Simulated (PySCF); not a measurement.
**SiH3O (SMILES [O][SiH3]) at 4 levels**

Aim: a comparison of 4 runs (UMP2/STO-3G, UCISD/STO-3G, UCCSD(T)/STO-3G, FCI/STO-3G) of SiH3O. Input form: a Python script.

Program for the calculation: PySCF 2.14.0.

### Step 1. Starting point

SiH3O: 5 atoms, total charge 0, spin state doublet. SMILES: `[O][SiH3]`. The Si2–H5 distance was set to 3.291 Å, away from the relaxed value. At this shape the atoms don't form one bonded unit as the SMILES string has it.

Bond lengths: O1–Si2 1.530 Å, Si2–H3 1.490 Å, Si2–H4 1.494 Å. Angles: O1–Si2–H3 115.3°, O1–Si2–H4 114.5°, H3–Si2–H4 104.6°.

### Step 2. A single-point energy at UMP2/STO-3G (run 1)

calc.py

```python
from pyscf import gto, scf, mp

molecule = gto.Mole()
molecule.atom = '''
O     -4.906226    -2.029324     0.976386
Si    -2.353660    -2.520672    -0.290373
H     -2.457217    -2.993557    -3.063282
H     -0.933077    -4.726171     0.754759
H      1.733276     2.127756     0.310822
'''
molecule.max_memory = 1860
molecule.verbose = 3
molecule.charge = 0
molecule.spin = 1
molecule.unit = 'bohr'
molecule.basis = 'sto-3g'
molecule.build()

mf = scf.UHF(molecule)
mf.conv_tol = 1e-10
mf.kernel()
if not mf.converged:
    mf = mf.newton().run(mf.mo_coeff, mf.mo_occ)

pt = mp.MP2(mf, frozen=6).run()
e_tot = pt.e_tot
print('E = %.10f Eh' % e_tot)
```

On the command line:

```console
OMP_NUM_THREADS=1 python calc.py
```

Output:

```text
converged SCF energy = -360.953545356316  <S^2> = 0.75006731  2S+1 = 2.0000673
E(UMP2) = -361.075463663214  E_corr = -0.121918306897633
E(SCS-UMP2) = -361.081811238312  E_corr = -0.128265881995715
E = -361.0754636632 Eh
```

It took 0.81 s on 1 thread of Arm Neoverse V1, shared host; peak memory 0.12 GiB.

### Step 3. A single-point energy at UCISD/STO-3G (run 2)

calc.py

```python
from pyscf import gto, ci

mol = gto.Mole()
mol.atom = '''
O       -2.596263      -1.073872       0.516681
Si      -1.245503      -1.333882      -0.153659
H       -1.300303      -1.584122      -1.621019
H       -0.493763      -2.500982       0.399401
H        0.917210       1.125960       0.164480
'''
mol.max_memory = 1860
mol.verbose = 3
mol.charge = 0
mol.basis = 'sto-3g'
mol.spin = 1
mol.build()

mf = mol.UHF()
mf.conv_tol = 1e-10
mf.kernel()
if not mf.converged:
    mf = mf.newton().run(mf.mo_coeff, mf.mo_occ)

cisd = ci.CISD(mf, frozen=6)
cisd.kernel()
e_final = cisd.e_tot
print('Final energy', e_final)
```

On the command line:

```console
OMP_NUM_THREADS=1 python calc.py
```

Output:

```text
converged SCF energy = -360.953545356606  <S^2> = 0.75006731  2S+1 = 2.0000673
E(UCISD) = -361.0946061757464  E_corr = -0.1410608191407741
Final energy -361.09460617574643
```

Wall time 0.95 s (1 thread of Arm Neoverse V1, shared host); peak memory 0.12 GiB.

Run 3 isn't shown in full; the table further down has it.

### Step 4. The energy at FCI/STO-3G (run 4)

run.py

```python
from pyscf import gto, scf, mcscf

system = gto.M(
    atom='''
O     -2.596263    -1.073872     0.516681
Si    -1.245503    -1.333882    -0.153659
H     -1.300303    -1.584122    -1.621019
H     -0.493763    -2.500982     0.399401
H      0.917210     1.125960     0.164480
''',
    basis='sto-3g',
    max_memory=1860,
    spin=1,
    verbose=4,
)

mf = scf.ROHF(system)
mf.conv_tol = 1e-10
mf.kernel()
if not mf.converged:
    mf = mf.newton().run(mf.mo_coeff, mf.mo_occ)

cas = mcscf.CASCI(mf, mf.mo_coeff.shape[-1] - 6, (system.nelec[0] - 6, system.nelec[1] - 6))  # full CI above the frozen core
cas.fix_spin_(ss=0.75)
cas.kernel()
etot = cas.e_tot
print(f'total energy: {etot:.8f} hartree')
```

On the command line:

```console
OMP_NUM_THREADS=1 python run.py
```

Output:

```text
PySCF version 2.14.0

[INPUT] num. atoms = 5
[INPUT] num. electrons = 25
[INPUT] charge = 0
[INPUT] spin (= nelec alpha-beta = 2S) = 1
[INPUT] symmetry False subgroup None
[INPUT] Mole.unit = angstrom
[INPUT] Symbol           X                Y                Z      unit          X                Y                Z       unit  Magmom
[INPUT]  1 O     -2.596263000000  -1.073872000000   0.516681000000 AA   -4.906226017342  -2.029323972839   0.976385583766 Bohr   0.0
[INPUT]  2 Si    -1.245503000000  -1.333882000000  -0.153659000000 AA   -2.353659557324  -2.520671662487  -0.290373426575 Bohr   0.0
[INPUT]  3 H     -1.300303000000  -1.584122000000  -1.621019000000 AA   -2.457216548950  -2.993556727898  -3.063281952716 Bohr   0.0
[INPUT]  4 H     -0.493763000000  -2.500982000000   0.399401000000 AA   -0.933076840444  -4.726171022467   0.754758503877 Bohr   0.0
[INPUT]  5 H      0.917210000000   1.125960000000   0.164480000000 AA    1.733275698712   2.127756027215   0.310822152968 Bohr   0.0

[... 29 lines left out ...]
WARN: HOMO 0.11619011494989 >= LUMO -0.0575163143197283
[... 3 lines left out ...]
WARN: HOMO 0.163192169843479 >= LUMO -0.165911570331705
[... 3 lines left out ...]
WARN: HOMO 0.134673380326678 >= LUMO -0.145295217706035
[... 5 lines left out ...]
WARN: HOMO 0.135713407778379 >= LUMO -0.148398821323816
[... 36 lines left out ...]
converged SCF energy = -360.953550747324
[... 1 line left out ...]
******** <class 'pyscf.mcscf.casci.CASCI'> ********
CAS (7e+6e, 11o), ncore = 6, nvir = 0
natorb = False
canonicalization = True
sorting_mo_energy = False
******** <class 'pyscf.fci.addons.SpinPenaltyFCISolver'> ********
max. cycles = 200
conv_tol = 1e-08
davidson only = True
linear dependence = 1e-12
level shift = 0.001
max iter space = 12
nroots = 1
pspace_size = 400
spin = None
Density matrix diagonal elements [1.99312592 1.9790327  1.97579661 1.96451193 1.96985965 1.81263085
 1.00031253 0.19918896 0.04153674 0.0354166  0.02858751]
CASCI converged
CASCI E = -361.108605204796  E(CI) = -36.1973815074689  S^2 = 0.7500000
total energy: -361.10860520 hartree
```

Run time: 3.9 s. Hardware: 1 thread of Arm Neoverse V1, shared host; peak memory 0.15 GiB.

### Step 5. All runs side by side

```
run            level  energy (Eh)  dipole moment (D) of the reference  HOMO energy (eV)  LUMO energy (eV)  wall time
  1      UMP2/STO-3G  -361.075464                                2.10             -8.05              5.23     0.81 s
  2     UCISD/STO-3G  -361.094606                                2.10             -8.05              5.23     0.95 s
  3  UCCSD(T)/STO-3G  -361.107466                                2.10             -8.05              5.23     0.91 s
  4       FCI/STO-3G  -361.108605                                2.10                 –                 –      3.9 s
```

### Step 6. What came out

| quantity | value |
| --- | --- |
| run 4: total energy | -361.10861 Eh |
| run 4: dipole moment (Hartree–Fock density) | 2.10 D |
| run 4: correlation energy (6 core orbitals frozen) | -155.1 mEh |

**Reading.** Against full CI in this basis: UMP2 +33.1 mEh; UCISD +14.0 mEh; UCCSD(T) +1.1 mEh. In runs 1, 2, 3, 4 the basis is minimal, so dipoles, gaps and forces are rough. All runs together took 6.6 s, the longest 3.9 s.
